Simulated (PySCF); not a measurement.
Input for PySCF (the cation CH3CHSH+ as a closed-shell singlet, held at the geometry of the anion CH3CHSH− and not relaxed for the new charge):
```python
from pyscf import gto, scf, dft

mol = gto.M(
    atom='''
C     1.524343    0.560931    0.314908
C     0.044534    0.876769    0.100162
S    -0.855375   -0.671745   -0.236502
H    -1.442752   -0.785433    0.974973
H    -0.042398    1.421991   -0.870869
H     2.053462    1.500953    0.524441
H     1.646050   -0.089133    1.189398
H     2.058378    0.073345   -0.524334
''',
    basis='6-31g',
    charge=1,
    spin=0,
    verbose=4,
)

mf = dft.RKS(mol)
mf.xc = 'b3lyp'
mf.kernel()
```

**Question.** Estimate the nuclear repulsion energy that B3LYP/6-31G run with PySCF returns for this input.

**Answer.** 98.4596 Eh

**Question.** Give the total energy at the level B3LYP/6-31G.

**Answer.** -476.9366 Eh

**Question.** What is the computed HOMO-LUMO gap (B3LYP/6-31G)?

**Answer.** 2.02 eV

**Question.** What number of basis functions does B3LYP/6-31G give?

**Answer.** 41
